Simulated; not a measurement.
Band gap of antifluorite Na2Se at several levels of theory

No measured gap is used here.

| level (code) | value (eV) | cell (Å³/atom) |
|---|---|---|
| LDA | 2.04 (direct) | 24.44 |
| PBEsol | ___ | 25.88 |
| r²SCAN | 2.66 (direct) | 26.00 |
| r²SCAN+rVV10 | 2.63 (direct) | 25.64 |
| G0W0@HSE06 | 4.22 (direct) | 26.47 |
| G0W0@PBEsol+SOC | 3.49 | 26.31 |
| G0W0@r²SCAN | ___ | 26.47 |

### Question
What belongs in the gaps?

### Answer

- PBEsol, value (eV): 2.00 (direct)
- G0W0@r²SCAN, value (eV): 4.01 (direct)

Computed values are for a static lattice. Spin–orbit coupling is included only where a level's name says +SOC; with heavier elements it mostly lowers gaps and can invert bands.  G0W0@HSE06: GW on a hybrid start was not checked against another program. G0W0@PBEsol+SOC: spin–orbit coupling enters as the shift of the gap found with a semilocal functional. Values are at the level's own equilibrium cell; G0W0@HSE06 at the measured cell; G0W0@PBEsol+SOC at a slightly smaller cell from another measurement; G0W0@r²SCAN at the same measured cell as G0W0@HSE06. Cutoffs differ between the levels. The program's density-functional and Hartree–Fock values are scalar-relativistic unless marked +SOC, with PAW data made under PBE.
